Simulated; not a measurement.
# Rock-salt YN: TA phonon frequency at X by level of theory

No measured frequency is used here.

| level (code) | value (cm⁻¹) | cell (Å³/atom) |
|---|---|---|
| LDA | 151 | 14.50 |
| PBE | [?] | 14.76 |
| r²SCAN | [?] | 14.67 |
| B3LYP (VWN-RPA form) | 159 | 14.92 |
| HSE06 | 168 | 14.54 |
| LC-ωPBE | 176 | 14.50 |
| PBE0 | 168 | 14.55 |
| r²SCAN0 | 172 | 14.54 |
| r²SCANh | 168 | 14.62 |
| Hartree–Fock | [?] | 15.27 |

Problem. What belongs in the gaps?

Solution. 
- PBE, value (cm⁻¹): 157
- r²SCAN, value (cm⁻¹): 166
- Hartree–Fock, value (cm⁻¹): 174

Values are at the level's own relaxed cell; LDA at the measured cell. The LDA run held occupations fixed though its bands looked metallic at some step, so its frequency is less certain. Cutoffs and k meshes differ between the levels. The program's density-functional and Hartree–Fock values are scalar-relativistic unless marked +SOC, with PAW data made under PBE.
